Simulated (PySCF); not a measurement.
The electron affinity along group 16

All values are computed (PySCF 2.14, energy differences of UHF-based or UKS calculations, no spin-orbit coupling). Values in eV. The last column holds reference values (measured affinities from photodetachment; the arrow runs from anion to atom). Unmarked ones compare directly (S terms, centres of terms, or small fine structure); those marked * lie between the lowest fine-structure levels and include a spin-orbit shift.

```
                               element                                   configurations  CCSD (valence)  CCSD(T) (valence)    LDA    PBE   PBE0  r2SCAN  reference
     O (aug-cc-pVQZ, non-relativistic)                      [He] 2s2 2p5 → [He] 2s2 2p4           1.242              1.399  2.060  1.775  1.387   1.506      1.461
 S (aug-cc-pV(Q+d)Z, non-relativistic)                      [Ne] 3s2 3p5 → [Ne] 3s2 3p4           1.946              2.037  2.393  2.165  2.065   2.127    2.077 *
Se (aug-cc-pVQZ-PP with ECP10MDF, ECP)            [Ar] 3d10 4s2 4p5 → [Ar] 3d10 4s2 4p4           1.908              1.988  2.332  2.086  2.006   2.052    2.021 *
Te (aug-cc-pVQZ-PP with ECP28MDF, ECP)            [Kr] 4d10 5s2 5p5 → [Kr] 4d10 5s2 5p4           1.939              2.011  2.318  2.073  2.026   2.031    1.971 *
Po (aug-cc-pVQZ-PP with ECP60MDF, ECP)  [Xe] 4f14 5d10 6s2 6p5 → [Xe] 4f14 5d10 6s2 6p4           1.790              1.862  2.224  1.963  1.899   1.877        n/a
```

The highest occupied level of the anion is positive for O⁻ at LDA, PBE, PBE0, r2SCAN; S⁻ at LDA, PBE, PBE0, r2SCAN; Se⁻ at LDA, PBE, PBE0, r2SCAN; Te⁻ at LDA, PBE, r2SCAN; Po⁻ at LDA, PBE, r2SCAN, so there the basis helps to hold the electron.

For Po a determinant mixes LS terms or the coupling is close to jj, so these rows are model values.

"Valence" correlates the outer s and p shells and, in groups 3 to 12 and the f block, the outer d or f shell, open or full, or the next shell where the ion has no valence electron left; the wider scheme adds the next inner shell.
